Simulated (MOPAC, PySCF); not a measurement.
C4H6, SMILES `C1[C@H]2C[C@@H]12`, neutral singlet in the gas phase.

Cartesian coordinates (Å):
SMILES: C1[C@H]2C[C@@H]12
```xyz
10

C      0.0582    -1.6848     2.1878
C      1.3147    -1.3148     1.4678
C      0.8182    -1.4478     0.0643
C      0.0281    -0.6844     1.0777
H     -0.0603    -1.3028     3.1961
H     -0.3760    -2.6709     2.0263
H      2.2139    -0.8565     1.8408
H      0.4492    -2.4136    -0.2795
H      1.3323    -0.8685    -0.6950
H     -0.2554     0.3535     1.0921
```
Charge 0, spin multiplicity 1.

All levels are single points at this geometry (B3LYP-D3(BJ)/def2-TZVP); Pople sets use spherical d functions. Orbital energies aren't observables, and empty levels follow the basis.

```tsv
level	HOMO (eV)	LUMO (eV)	gap (eV)	dipole (D)	vertical IE, Delta-SCF (eV)
B3LYP-D3(BJ)/def2-TZVP in PySCF	-6.79	1.45	8.24	0.72	–
B3LYP/3-21G in PySCF	-6.62	2.88	9.50	0.87	–
B3LYP/6-311+G** in PySCF	-6.80	0.28	7.08	0.72	–
B3LYP/6-31G* in PySCF	-6.50	2.78	9.28	0.77	9.09
M06-2X/6-31G* in PySCF	-7.95	3.97	11.92	0.78	–
PBE/6-31G* in PySCF	-5.51	1.90	7.41	0.78	9.00
SVWN5/6-31G* in PySCF	-5.60	1.71	7.31	0.80	9.17
HF/3-21G in PySCF	-9.64	7.28	16.91	0.89	–
HF/STO-3G in PySCF	-8.36	11.06	19.42	0.65	–
AM1 in MOPAC	-10.00	2.09	12.09	0.56	–
PM3 in MOPAC	-10.14	2.00	12.14	0.59	–
PM6 in MOPAC	-10.07	1.77	11.84	0.57	–
PM7 in MOPAC	-10.21	1.53	11.74	0.60	–
```
